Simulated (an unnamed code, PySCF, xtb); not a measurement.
Homolysis of single bonds, series allyl-X. All species are isolated molecules in the gas phase. One relaxed conformer stands for each flexible species; it need not be the lowest. Strings in code marks are SMILES. Quantity: homolytic bond dissociation enthalpy at 298 K (no spin–orbit term). Enthalpy corrections at 298 K come from GFN2-xTB frequencies (xtb). Level 1: PBE-D3(BJ)/def2-TZVP // PBE0-D4/def2-TZVP (PySCF). Level 2: frozen-core CCSD(T)/cc-pVTZ // PBE0-D4/def2-TZVP (unnamed code).

```
case                                                                                                                          level 1 (kcal/mol)  level 2 (kcal/mol)
----------------------------------------------------------------------------------------------------------------------------  ------------------  ------------------
C–Se bond of `C=CC[SeH]` (C–C–C–Se torsion -114°, C–C–Se–H torsion -71°), giving `[CH2]C=C` (H–C–C–C torsion 0°) and `[SeH]`                52.4                52.0
C–S bond of `C=CCSC` (C–C–C–S torsion 113°, C–C–S–C torsion -66°), giving `C[S]` and `[CH2]C=C` (H–C–C–C torsion 0°)                        59.2                58.5
C–S bond of `C=CCS` (C–C–C–S torsion 118°, C–C–S–H torsion -57°), giving `[CH2]C=C` (H–C–C–C torsion 0°) and `[SH]`                         61.3                58.6
C–O bond of `C=CCOC` (C–C–C–O torsion -130°, C–C–O–C torsion -177°), giving `C[O]` and `[CH2]C=C` (H–C–C–C torsion 0°)                      64.5                68.9
C–Si bond of `C=CC[SiH3]` (C–C–C–Si torsion 106°), giving `[CH2]C=C` (H–C–C–C torsion 0°) and `[SiH3]`                                      67.9                70.3
C–C bond of `C=CCCO`, giving `[CH2]C=C` (H–C–C–C torsion 0°) and `[CH2]O` (H–C–O–H torsion 176°)                                            69.1                73.0
C–N bond of `C=CCN` (C–C–C–N torsion 0°, C–C–N–H torsion 59°), giving `[CH2]C=C` (H–C–C–C torsion 0°) and `[NH2]`                           71.1            withheld
B–C bond of `BCC=C` (H–B–C–C torsion -162°, B–C–C–C torsion 127°), giving `[BH2]` and `[CH2]C=C` (H–C–C–C torsion 0°)                       87.1                87.7
```

### Question
Fit level 2 = a + b·x to the 7 complete rows by least squares, with x = level 1 in kcal/mol. Give a, b and the rms residual, and predict the withheld value.

### Answer
Means of the 7 rows: x̄ = 65.929, ȳ = 67 kcal/mol. Σ(x − x̄)² = 713.93 and Σ(x − x̄)(y − ȳ) = 760.07, so b = 1.065 and a = ȳ − b·x̄ = -3.21 kcal/mol. The rms residual is 2.32 kcal/mol. At x = 71.1 the line gives 72.5 kcal/mol. The run for C–N bond of `C=CCN` (C–C–C–N torsion 0°, C–C–N–H torsion 59°), giving `[CH2]C=C` (H–C–C–C torsion 0°) and `[NH2]` gave 70.2 kcal/mol, so the line is off by 2.3 kcal/mol, within twice the rms residual.

Codes: unnamed code, PySCF, xtb.
